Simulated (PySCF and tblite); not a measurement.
The numbers below are computed, except where a source is named.
C3H6O2, numbered as in [CH3:1][CH2:2][C:3](=[O:4])[OH:5]. Free energies: B3LYP-D3(BJ)/def2-TZVP (IEF-PCM, chloroform) on PBE0-D3(BJ)/def2-SVP structures plus GFN2-xTB thermal terms, symmetry and mirror images included. Conformers within 3 kcal/mol (GFN2-xTB free energy) were kept, 8 at most. GIAO shieldings: WP04/pcSseg-1 (IEF-PCM, chloroform). Shifts are against TMS (¹H), TMS (¹³C) at the same level. Codes: tblite and PySCF.

Torsions listed: C1–C2–C3–O5, O4–C3–O5–H5. Of a mirror pair one member is shown.

```json
{"conformer": "1", "shape": "-177°, 0°", "point group": "Cs", "mirror pair": "no", "ΔE(DFT)": "0.00", "Δ(G−E) at 400 K": "0.00", "δ C2 (ppm)": "30.6"}
{"conformer": "2", "shape": "-51°, 0°", "point group": "C1", "mirror pair": "yes", "ΔE(DFT)": "0.93", "Δ(G−E) at 400 K": "0.36", "δ C2 (ppm)": "33.9"}
```

Energies in kcal/mol; the thermal term leaves out symmetry numbers and mirror images.

(1) Work out the weights at 400 K and the ¹³C shift of C2 under fast exchange.

Thermal terms of a conformer that GFN2-xTB lacks, or places elsewhere, come from the nearest GFN2-xTB minimum; such a conformer stays in the set even outside the window.

## Answers

(1) RT = 0.795 kcal/mol. Each conformer gets RT ln(σ/g), with σ the rotational symmetry number and g = 2 for a mirror pair: 1: σ = 1, g = 1, G = 0.00 + 0.00 + 0.00 = 0.00, 0.00 above the lowest, exp(−ΔG/RT) = 1.000; 2: σ = 1, g = 2, G = 0.93 + 0.36 − 0.55 = 0.73, 0.73 above the lowest, exp(−ΔG/RT) = 0.398. The sum is 1.398, so the weights are 71.5, 28.5 %. The averaged shift is 31.5 ppm. At 298.15 K it is 31.2 ppm. At 298.15 K the leading conformer alone gives 30.6 ppm and bare DFT energies give 31.1 ppm.

The calculation behind this (11 atoms in its input) took 56 s on one thread of Arm Neoverse V2. The host was shared with other jobs.
